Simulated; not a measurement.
Isolated molecules relaxed with PBE0-D4/def2-TZVP; ΔE leaves out vibrations. CCSD(T)/CBS adds triple-zeta CCSD(T) − MP2 to the extrapolated MP2 energy (def2 sets, frozen cores). DFT in def2-TZVPP. One conformer a species, not always the lowest.

Consider the isomerisation: `C=CCCCC` → `C=CCC(C)C`.

Q: Is it downhill or uphill in electronic energy at CCSD(T)/CBS, and by how much? (Estimate.)

A: Computed: Downhill: ΔE = -0.05 eV.

Q: What do these levels give: PBE, r2SCAN, SCS-MP2/def2-TZVPP, HF/def2-QZVPP, MP2/def2-QZVPP, SCS-MP2/def2-QZVPP? (Best estimate.)

A: The calculation gave: PBE -0.02, r2SCAN -0.04, SCS-MP2/def2-TZVPP -0.05, HF/def2-QZVPP -0.01, MP2/def2-QZVPP -0.06, SCS-MP2/def2-QZVPP -0.05 eV.

Largest T1 diagnostic among the species: 0.009.

In def2-TZVPP, CCSD(T) changes the Hartree–Fock value by −0.04 eV (the triples alone add −0.01 eV) and MP2 changes it by −0.06 eV.

Wall-clock times of runs on species here: PBE0-D4/def2-TZVP relaxation (2 runs), 11 to 59 s each. They ran on one NVIDIA H100 GPU, with 2 threads of AMD EPYC 7R13. Shared hosts and GPUs; development build.
